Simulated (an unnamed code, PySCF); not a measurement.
Gas-phase reaction (SMILES): OCO → [OH] (HO) + [CH2]O; the C-O bond at the site shown breaks (other sites are not compared here).

Structures are relaxed separately at B3LYP-D3(BJ)/def2-TZVP in the unnamed code, one conformer each, not searched for the lowest. Cores are frozen in the correlated levels unless marked. Open shells are spin-unrestricted. Spin-orbit coupling is left out. Non-relativistic. CBS marks a two-point X^-3 extrapolation of the correlation energy; Hartree-Fock from the larger set. The bracket is a focal-point correction in the basis named. Thermal terms are rigid-rotor harmonic-oscillator values from B3LYP-D3(BJ) frequencies (PySCF) at 298.15 K and 1 atm. 1 Eh = 627.5095 kcal/mol.

| species | E, RI-MP2/CBS(aug-cc-pVTZ,aug-cc-pVQZ)+[CCSD(T)-MP2]/aug-cc-pVTZ (unnamed code) (Eh) | E, wB97M-V/def2-TZVPD (unnamed code) (Eh) | H - E (Eh) |
|---|---|---|---|
| OCO | -190.79404 | -190.96687 | 0.06178 |
| [OH] (HO) | -75.67691 | -75.74240 | 0.01169 |
| [CH2]O | -114.95005 | -115.05971 | 0.04142 |

### Question
Work out ΔE and ΔH at 298.15 K at the first level, then ΔH at the second.

### Answer

1. ΔE = [(-75.67691) + (-114.95005)] - [(-190.79404)] = 0.16708 Eh = 104.8 kcal/mol at RI-MP2/CBS(aug-cc-pVTZ,aug-cc-pVQZ)+[CCSD(T)-MP2]/aug-cc-pVTZ.
2. The terms H - E add up to -0.00867 Eh, so ΔH = (0.16708 + (-0.00867))×627.5095 = 99.4 kcal/mol.
3. At wB97M-V/def2-TZVPD the same steps give ΔE = 103.4 and ΔH = 97.9 kcal/mol, a shift of -1.5 from the first level.
4. Tabulated enthalpies of formation (OCO -93.8 kcal/mol, ATcT 1.112; [OH] (HO) 9.4 kcal/mol, G2/97 table; [CH2]O -3.8 kcal/mol, ATcT 1.112) give ΔH = 99.4, so the errors are +0.0 and -1.5 kcal/mol; the tables hold anharmonic motion, scalar relativity, spin-orbit effects, and any other conformers, which both levels lack, and core correlation, which the frozen-core level lacks. G2/97 and CRC values are older and not checked against later work.
